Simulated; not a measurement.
A made-up structure of C3H6N (charge +1), closed shell:

```
10
angstrom
C -1.4232 0.8970 -1.4699
C -0.4626 0.5962 -0.8341
N 0.6460 0.2248 -0.0719
C 0.3272 -0.7820 1.0113
H -2.2806 1.1730 -2.0461
H 0.2016 -0.2198 -0.7059
H 1.3694 -0.1637 -0.6894
H -0.0745 -1.6692 0.5287
H -0.4120 -0.3341 1.6703
H 1.2507 -1.0033 1.5431
```

It is relaxed with PBE-D4/def2-SVP and then PBE0-D4/def2-TZVP. Atoms count as bonded within 1.22 times the sum of their covalent radii (H–H: 0.88 Å). The end point is not checked to be a true minimum.

(1) Does its bonding change? (A judgement: the text doesn't fix the answer.)

Answers

(1) Computed: Yes. Formed: none; broken: C2–H6.

Where it ends: The first stage lowers the energy by 5.70 eV in 12 steps. It ends as C₃H₆N ([CH][C][NH2][CH3]), total charge +1:
```
10
angstrom
C -1.5356 0.9476 -1.4220
C -0.5686 0.4383 -0.9498
N 0.5482 -0.1661 -0.3709
C 0.2695 -0.7856 0.9808
H -2.3995 1.4071 -1.8534
H 0.9109 -0.8897 -1.0037
H 1.2996 0.5279 -0.2739
H -0.5012 -1.5399 0.8451
H -0.0780 0.0054 1.6405
H 1.1965 -1.2261 1.3433
```

Labels in which every atom is bracketed show which atoms are joined, not bond orders.

For scale, one of the runs: PBE0-D4/def2-TZVP relaxation, 160 basis functions, launched by `dft run in.yaml --threads 2 --pin off --events-out ev --progress --plain --max-ram 4352MiB`. Hardware: 2 CPU threads of an Arm Neoverse V2, shared host. Wall time about 16 s.
